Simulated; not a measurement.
`N#COC(O)O` → 2 C• + 3 H• + N• + 3 O•  (atomization)

Isolated molecules relaxed with PBE0-D4/def2-TZVP; ΔE leaves out vibrations. CBS: MP2 limit from def2 TZ/QZ plus the TZ coupled-cluster correction, frozen cores. This one scheme is used for every species, atoms too. Functionals use def2-TZVPP. B3LYP here is the variant with VWN-RPA as its local correlation; programs differ in this. HSE06 is defined as in plane-wave codes. Open shells (•) are unrestricted, without spin–orbit coupling. Spin–orbit coupling would lower the free atoms: a little for C, O. One conformer a species, not always the lowest.

`N#COC(O)O`:

```xyz
9

N     2.013    1.667   -0.694
C     1.528    0.630   -0.533
O     0.953   -0.493   -0.338
C    -0.537   -0.355   -0.131
O    -0.996   -1.575    0.165
O    -0.766    0.517    0.886
H    -0.921   -0.037   -1.103
H    -0.817   -1.754    1.097
H    -0.457    1.401    0.651
```

```json
{"level": "PBE-D4", "ΔE (kcal/mol)": "957.3", "difference from CCSD(T)/CBS": "48.0"}
{"level": "r2SCAN0-D4", "ΔE (kcal/mol)": "879.8", "difference from CCSD(T)/CBS": "-29.5"}
{"level": "CAM-B3LYP-D4", "ΔE (kcal/mol)": "914.6", "difference from CCSD(T)/CBS": "5.3"}
{"level": "PBE-QIDH", "ΔE (kcal/mol)": "899.2", "difference from CCSD(T)/CBS": "-10.1"}
{"level": "r2SCAN", "ΔE (kcal/mol)": "912.4", "difference from CCSD(T)/CBS": "3.1"}
{"level": "B3LYP", "ΔE (kcal/mol)": "902.8", "difference from CCSD(T)/CBS": "-6.5"}
{"level": "HSE06", "ΔE (kcal/mol)": "912.7", "difference from CCSD(T)/CBS": "3.4"}
{"level": "BHLYP", "ΔE (kcal/mol)": "847.7", "difference from CCSD(T)/CBS": "-61.6"}
{"level": "CCSD/def2-SVP", "ΔE (kcal/mol)": "836.4", "difference from CCSD(T)/CBS": "-72.9"}
{"level": "SCS-MP2/def2-TZVPP", "ΔE (kcal/mol)": "903.1", "difference from CCSD(T)/CBS": "-6.2"}
{"level": "CCSD(T)/CBS", "ΔE (kcal/mol)": "909.3", "difference from CCSD(T)/CBS": "0"}
```

Largest T1 diagnostic among the species: 0.014.

Leaving LDA and LC-ωPBE aside and taking each functional with its dispersion term where it has one, the values, not all of them listed here, spread over 105.6 kcal/mol, from BHLYP-D4 to PBE-D4. LDA lies +148.7 kcal/mol from PBE without D4, its usual overbinding. From PBE to PBE0 (25 % exact exchange), in def2-TZVPP and without D4, ΔE moves by −42.4 kcal/mol: exact exchange takes away binding that semilocal exchange gives to molecules.

For atomizations the MP2-based limit and the directly extrapolated one differ by several kJ/mol either way, and by 10 to 25 for some Ge, Se and Sn compounds, so smaller differences from it don't rank the levels.

Wall times of runs on species here (9 atoms): PBE-D4/def2-TZVPP single point, 1.4 s; PBE0-D4/def2-TZVPP single point, 1.6 s; CAM-B3LYP-D4/def2-TZVPP single point, 2 s; B3LYP-D4/def2-TZVPP single point, 2.6 s; PBE0-D4/def2-TZVP relaxation, 19 s; CCSD(T)/def2-TZVPP single point, 99 s. They ran on 4 threads (processor not recorded). The program was a development build.
